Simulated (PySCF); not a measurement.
**CH2F (SMILES [CH2]F): levels of theory compared**

We compute a comparison of 6 runs (U-wB97X-V/STO-3G, UB3LYP/STO-3G, UM06-2X/STO-3G, UPBE/STO-3G, UPBE0/STO-3G, UMP2/STO-3G) of CH2F. 

Program for the calculation: PySCF 2.14.0.

### 1 The molecule

The species is CH2F (4 atoms), meant as a doublet with charge 0. As SMILES, `[CH2]F`. The C1–H4 distance was set to 2.380 Å, away from the relaxed value. At this shape the atoms don't form one bonded unit as the SMILES string has it.

Bond lengths: C1–F2 1.331 Å, C1–H3 1.082 Å. Angles: F2–C1–H3 115.1°.

### 2 A single-point energy at U-wB97X-V/STO-3G (run 1)

The input, calc.py:

```python
from pyscf import gto, dft

molecule = gto.M(
    atom='''
C     -0.186365     2.274709    -0.814890
F      1.665756     3.695027     0.121848
H     -1.918866     3.276075    -1.233275
H      0.051023    -2.095139     0.224877
''',
    verbose=3,
    unit='bohr',
    spin=1,
    max_memory=1860,
    basis='sto-3g',
)

mf = dft.UKS(molecule)
mf.xc = 'wb97x-v'
mf.nlcgrids.level = 1
mf.grids.level = 5
mf.conv_tol = 1e-10
mf.kernel()
if not mf.converged:
    mf = mf.newton().run(mf.mo_coeff, mf.mo_occ)

energy = mf.e_tot
print('E(%s) = %.9f' % ('WB97X-V', energy))
```

On the command line:

```sh
OMP_NUM_THREADS=1 python calc.py
```

Log:

```text
WARN: HOMO -0.0867563466239601 >= LUMO -0.0867563466239599

converged SCF energy = -136.90846315978  <S^2> = 1.2094312  2S+1 = 2.4161384
E(WB97X-V) = -136.908463160
```

Wall time 20 s (1 thread of Arm Neoverse V1, shared host); peak memory 0.17 GiB.

### 3 A single-point energy at UB3LYP/STO-3G (run 2)

The input, calc.py:

```python
from pyscf import gto, dft

mol = gto.Mole()
mol.atom = '''
C     -0.098620     1.203724    -0.431221
F      0.881480     1.955324     0.064479
H     -1.015420     1.733624    -0.652621
H      0.027000    -1.108700     0.119000
'''
mol.spin = 1
mol.basis = 'sto-3g'
mol.max_memory = 1860
mol.verbose = 4
mol.build()

mf = dft.UKS(mol, xc='b3lyp')
mf.grids.level = 5
mf.conv_tol = 1e-10
mf.kernel()
if not mf.converged:
    mf = mf.newton().run(mf.mo_coeff, mf.mo_occ)

e_final = mf.e_tot
print('Final energy', e_final)
```

On the command line:

```sh
OMP_NUM_THREADS=1 python calc.py
```

Log:

```text
PySCF version 2.14.0

[... 110 lines left out ...]
converged SCF energy = -136.93980198165  <S^2> = 1.2018115  2S+1 = 2.4098228
Final energy -136.93980198164982
```

Wall time 3.9 s (1 thread of Arm Neoverse V1, shared host); peak memory 0.17 GiB.

### 4 The energy at UM06-2X/STO-3G (run 3)

The input, start.xyz:

```xyz
4

C     -0.098620     1.203724    -0.431221
F      0.881480     1.955324     0.064479
H     -1.015420     1.733624    -0.652621
H      0.027000    -1.108700     0.119000
```

The input, input.py:

```python
from pyscf import gto, dft

mol = gto.M(
    atom='start.xyz',
    verbose=3,
    max_memory=1860,
    spin=1,
    basis='sto-3g',
)

mf = dft.UKS(mol, xc='m06-2x')
mf.conv_tol = 1e-10
mf.grids.level = 5
mf.kernel()
if not mf.converged:
    mf = mf.newton().run(mf.mo_coeff, mf.mo_occ)

e_tot = mf.e_tot
print('E = %.10f Eh' % e_tot)
```

On the command line:

```sh
OMP_NUM_THREADS=1 python input.py
```

Log:

```text
WARN: HOMO -0.0948853996820171 >= LUMO -0.0948853996820166

converged SCF energy = -136.931874585796  <S^2> = 1.1571482  2S+1 = 2.3724656
E = -136.9318745858 Eh
```

It took 5.7 s on 1 thread of Arm Neoverse V1, shared host; peak memory 0.18 GiB.

Runs 4 to 5 aren't shown in full; the table further down has their settings and results.

### 5 A single-point energy at UMP2/STO-3G (run 6)

The input, mol.xyz:

```xyz
4
CH2F
C     -0.098620     1.203724    -0.431221
F      0.881480     1.955324     0.064479
H     -1.015420     1.733624    -0.652621
H      0.027000    -1.108700     0.119000
```

The input, run.py:

```python
from pyscf import gto, scf, mp

mol = gto.M(
    atom='mol.xyz',
    max_memory=1860,
    verbose=3,
    basis='sto-3g',
    spin=1,
)

mf = scf.UHF(mol)
mf.conv_tol = 1e-10
mf.kernel()
if not mf.converged:
    mf = mf.newton().run(mf.mo_coeff, mf.mo_occ)

pt = mp.MP2(mf, frozen=2).run()
energy = pt.e_tot
print('Final energy', energy)
```

On the command line:

```sh
OMP_NUM_THREADS=1 python run.py
```

Log:

```text
converged SCF energy = -136.332726627329  <S^2> = 0.75382439  2S+1 = 2.0038207
E(UMP2) = -136.397369497998  E_corr = -0.0646428706692956
E(SCS-UMP2) = -136.401287837947  E_corr = -0.0685612106179573
Final energy -136.39736949799806
```

It took 0.76 s on 1 thread of Arm Neoverse V1, shared host; peak memory 0.11 GiB.

### 6 Overview of the runs

| run | level | nlc grid | integration grid | frozen core orbitals | energy (Eh) | dipole moment (D) of the reference | HOMO energy (eV) | LUMO energy (eV) | wall time |
| --- | --- | --- | --- | --- | --- | --- | --- | --- | --- |
| 1 | U-wB97X-V/STO-3G | 1 | 5 | – | -136.908463 | 1.37 | -5.96 | 4.05 | 20 s |
| 2 | UB3LYP/STO-3G | – | 5 | – | -136.939802 | 1.47 | -3.33 | 0.95 | 3.9 s |
| 3 | UM06-2X/STO-3G | – | 5 | – | -136.931875 | 1.40 | -4.98 | 2.62 | 5.7 s |
| 4 | UPBE/STO-3G | – | 5 | – | -136.795397 | 1.52 | -1.71 | -0.01 | 4.2 s |
| 5 | UPBE0/STO-3G | – | 5 | – | -136.817556 | 1.25 | -3.61 | 1.54 | 3.6 s |
| 6 | UMP2/STO-3G | – | – | 2 | -136.397369 | 1.56 | -7.53 | 6.26 | 0.76 s |

### 7 Summary of results

| quantity | value |
| --- | --- |
| run 6: total energy | -136.39737 Eh |
| run 6: dipole moment (Hartree–Fock density) | 1.56 D |
| run 6: HOMO energy (Hartree–Fock orbitals) (highest over α and β) | -7.53 eV |
| run 6: LUMO energy (Hartree–Fock orbitals) (lowest over α and β) | 6.26 eV |
| run 6: correlation energy (2 core orbitals frozen) | -64.6 mEh |
| run 6: ⟨S²⟩ of the reference determinant | 0.754 |

What this shows: Among the runs that give it from their own density at one geometry, the dipole moment runs from 1.25 D (UPBE0/STO-3G) to 1.52 D (UPBE/STO-3G). Totals of different functionals can't be ranked against each other. In runs 1, 2, 3, 4, 5, 6 the basis is minimal, so dipoles, gaps and forces are rough. Spin contamination of the reference: run 5 ⟨S²⟩ = 1.28, run 1 ⟨S²⟩ = 1.21, run 2 ⟨S²⟩ = 1.20, run 4 ⟨S²⟩ = 1.16, run 3 ⟨S²⟩ = 1.16. All runs together took 38 s, the longest 20 s.
